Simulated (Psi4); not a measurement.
**M06-2X/6-31G(d) (spherical functions) run of C2HCl2F (SMILES FC=C(Cl)Cl)**

Aim: the vertical singlet–triplet gap of C2HCl2F at M06-2X/6-31G* (spherical functions), from 2 runs. Input form: a Python script.

The calculation is run with Psi4 1.11.

### Step 1. The molecule

The species is C2HCl2F (6 atoms), meant as a singlet with charge 0. As SMILES, `FC=C(Cl)Cl`. The shape is that of a PBE0-D4/def2-TZVP optimisation.

Bond lengths: F1–C2 1.325 Å, C2–C3 1.326 Å, C3–Cl4 1.703 Å, C3–Cl5 1.711 Å, C2–H6 1.082 Å. Angles: F1–C2–C3 121.8°, C2–C3–Cl4 122.7°, C2–C3–Cl5 120.2°, Cl4–C3–Cl5 117.2°, F1–C2–H6 114.8°, C3–C2–H6 123.4°.

### Step 2. Energy and forces at M06-2X/6-31G(d) (spherical functions)

c2hcl2f.xyz

```xyz
6
C2HCl2F
F      0.369860    -1.453540     1.016570
C      0.335170    -0.183710     0.639080
C     -0.249490     0.193990    -0.489960
Cl    -1.002700    -0.907170    -1.549080
Cl    -0.269610     1.845290    -0.936840
H      0.816790     0.505150     1.320220
```

calc.py

```python
import psi4

psi4.set_memory('2200 MB')
psi4.set_num_threads(1)
psi4.set_output_file('run.log', False)

with open('c2hcl2f.xyz') as f:
    atoms = ''.join(f.readlines()[2:])
molecule = psi4.geometry('0 1\n' + atoms + 'symmetry c1')

psi4.set_options({
    'basis': '6-31G*',
    'puream': True,
    'e_convergence': 1e-09,
    'd_convergence': 1e-08,
    'scf_type': 'pk',
    'dft_radial_points': 99,
    'dft_spherical_points': 590,
})

E, wfn = psi4.gradient("m06-2x", return_wfn=True)
psi4.oeprop(wfn, "QUADRUPOLE", "MULLIKEN_CHARGES", "WIBERG_LOWDIN_INDICES", title="M06-2X")
print('gradient / Eh bohr^-1')
print(E.np.round(6))
print(f'energy = {wfn.energy():.10f} Eh')
```

On the command line:

```
$ python calc.py
```

run.log:

```text
[...]
  Running in c1 symmetry.
[...]
  Nuclear repulsion =  265.257491662507050
[...]
  Multiplicity = 1
[...]
  Nalpha       = 28
  Nbeta        = 28
[...]
    Number of basis functions: 80
[...]
   @RKS iter   1: -1096.82559436522502   -4.46942e-02   3.27903e-03 DIIS/ADIIS
[...]
   @RKS iter  11: -1096.86093777114047   -4.54747e-12   7.20802e-09 DIIS
[...]
  @RKS Final Energy: -1096.86093777114047
   => Energetics <=
    Nuclear Repulsion Energy =            265.2574916625070500
    One-Electron Energy =               -2040.5653898354348712
    Two-Electron Energy =                 715.5825904977070877
    DFT Exchange-Correlation Energy =     -37.1356300959198364
    Empirical Dispersion Energy =           0.0000000000000000
    VV10 Nonlocal Energy =                  0.0000000000000000
    Total Energy =                      -1096.8609377711404704
[...]
  -Total Gradient:
     Atom            X                  Y                   Z
    ------   -----------------  -----------------  -----------------
       1        0.000376098662     0.002926822822    -0.000068261182
       2       -0.001199992183    -0.000308733874    -0.002044663421
       3       -0.001950163210     0.000402923418    -0.003552634131
       4        0.003095284579     0.005871442483     0.004019934789
       5        0.000156146890    -0.008154535896     0.002303662906
       6       -0.000485384951    -0.000734434079    -0.000673004848
[...]
 Multipole Moments:
 ------------------------------------------------------------------------------------
     Multipole            Electronic (a.u.)      Nuclear  (a.u.)        Total (a.u.)
 ------------------------------------------------------------------------------------
 L = 1.  Multiply by 2.5417464519 to convert [e a0] to [Debye]
 Dipole X            :         -0.7645525            1.0074456            0.2428931
 Dipole Y            :         -0.8041760            1.0798372            0.2756613
 Dipole Z            :         -1.1533138            1.5147033            0.3613895
 Magnitude           :                                                    0.5153528
 L = 2.  Multiply by 1.3450342976 to convert [e a0^2] to [Debye ang]
 Quadrupole XX       :        -87.8386529           57.6235248          -30.2151282
 Quadrupole XY       :         -9.8506562           10.5915457            0.7408895
[...]
  Mulliken Charges: (a.u.)
   Center  Symbol    Alpha    Beta     Spin     Total
       1     F     4.64239  4.64239  0.00000 -0.28478
       2     C     2.87818  2.87818  0.00000  0.24365
       3     C     3.15231  3.15231  0.00000 -0.30463
       4    CL     8.45983  8.45983  0.00000  0.08033
       5    CL     8.46764  8.46764  0.00000  0.06473
       6     H     0.39965  0.39965  0.00000  0.20070
   Total alpha = 28.00000, Total beta = 28.00000, Total charge =  0.00000
  Wiberg Bond Indices using Orthogonal Lowdin Orbitals:
[...]
```

The script printed:

```text
gradient / Eh bohr^-1
[[ 3.760e-04  2.927e-03 -6.800e-05]
 [-1.200e-03 -3.090e-04 -2.045e-03]
 [-1.950e-03  4.030e-04 -3.553e-03]
 [ 3.095e-03  5.871e-03  4.020e-03]
 [ 1.560e-04 -8.155e-03  2.304e-03]
 [-4.850e-04 -7.340e-04 -6.730e-04]]
energy = -1096.8609377711 Eh
```

It took 23 s on 1 thread of Intel Xeon Platinum 8488C (Sapphire Rapids), shared host; peak memory 1.1 GiB.

### Step 3. The triplet

c2hcl2f.xyz is that of step 2.

run.py

```python
import psi4

psi4.set_memory(2200000000)
psi4.set_num_threads(1)
psi4.core.set_output_file('c2hcl2f.out', False)

with open('c2hcl2f.xyz') as f:
    atoms = ''.join(f.readlines()[2:])
molecule = psi4.geometry('0 3\n' + atoms + 'symmetry c1')

options = {'reference': 'uks', 'puream': True, 'e_convergence': 1e-09, 'd_convergence': 1e-08, 'scf_type': 'pk', 'dft_radial_points': 99, 'dft_spherical_points': 590, 'maxiter': 100}
psi4.set_options(options)

E = psi4.gradient('m06-2x/6-31G*', molecule=molecule)
print('gradient / Eh bohr^-1')
print(E.np.round(6))
```

On the command line:

```
$ python run.py
```

c2hcl2f.out, shortened:

```text
[...]
  Running in c1 symmetry.
[...]
  Nuclear repulsion =  265.257491662507050
[...]
  Multiplicity = 3
[...]
  Nalpha       = 29
  Nbeta        = 27
[...]
    Number of basis functions: 80
[...]
   @UKS iter   1: -1096.64998895082840    1.30911e-01   3.48340e-03 ADIIS/DIIS
[...]
   @UKS iter  14: -1096.70162107025658   -3.41061e-12   8.88235e-09 DIIS
[...]
   @S^2 Observed:                2.009193873E+00
[...]
  @UKS Final Energy: -1096.70162107025658
   => Energetics <=
    Nuclear Repulsion Energy =            265.2574916625070500
    One-Electron Energy =               -2040.2822004942531748
    Two-Electron Energy =                 715.4593066205256946
    DFT Exchange-Correlation Energy =     -37.1362188590362052
    Empirical Dispersion Energy =           0.0000000000000000
    VV10 Nonlocal Energy =                  0.0000000000000000
    Total Energy =                      -1096.7016210702565786
[...]
 Multipole Moments:
 ------------------------------------------------------------------------------------
     Multipole            Electronic (a.u.)      Nuclear  (a.u.)        Total (a.u.)
 ------------------------------------------------------------------------------------
 L = 1.  Multiply by 2.5417464519 to convert [e a0] to [Debye]
 Dipole X            :         -0.8868254            1.0074456            0.1206202
 Dipole Y            :         -0.7578666            1.0798372            0.3219707
 Dipole Z            :         -1.3813481            1.5147033            0.1333552
 Magnitude           :                                                    0.3687790
[...]
  -Total Gradient:
     Atom            X                  Y                   Z
    ------   -----------------  -----------------  -----------------
       1        0.004664606106     0.008419605167     0.006174776407
       2       -0.095909352016     0.035246343491    -0.178570516075
       3        0.096531621176    -0.052984650556     0.184081275067
       4       -0.003346385631    -0.000653316592    -0.005767699126
       5       -0.002730777847     0.008209174860    -0.006871045959
       6        0.000785555173     0.001754752486     0.000946964405
[...]
```

On the terminal:

```text
gradient / Eh bohr^-1
[[ 0.004665  0.00842   0.006175]
 [-0.095909  0.035246 -0.178571]
 [ 0.096532 -0.052985  0.184081]
 [-0.003346 -0.000653 -0.005768]
 [-0.002731  0.008209 -0.006871]
 [ 0.000786  0.001755  0.000947]]
```

Run time: 37 s. Hardware: 1 thread of Intel Xeon Platinum 8488C (Sapphire Rapids), shared host; peak memory 1.1 GiB.

### Step 4. Summary of results

At M06-2X/6-31G* (spherical functions):

| quantity | value |
| --- | --- |
| singlet: total energy | -1096.86094 Eh |
| singlet: dipole moment | 1.31 D |
| singlet: HOMO energy | -8.49 eV |
| singlet: LUMO energy | 0.88 eV |
| singlet: HOMO–LUMO gap | 9.37 eV |
| singlet: largest force on an atom | 0.436 eV/Å |
| triplet: total energy | -1096.70162 Eh |
| triplet: dipole moment | 0.94 D |
| triplet: HOMO energy (highest over α and β) | -4.38 eV |
| triplet: LUMO energy (lowest over α and β) | -3.18 eV |
| triplet: ⟨S²⟩ | 2.009 |
| triplet: largest force on an atom | 11.030 eV/Å |
| vertical energy of the triplet above the singlet | 4.335 eV |

In words: At this shape the triplet lies 4.34 eV (418 kJ/mol) above the singlet. The largest force (singlet) is 0.44 eV/Å: the shape isn't a stationary point for this species at this level. Mulliken charges (singlet) run from -0.30 on C3 to +0.24 on C2.
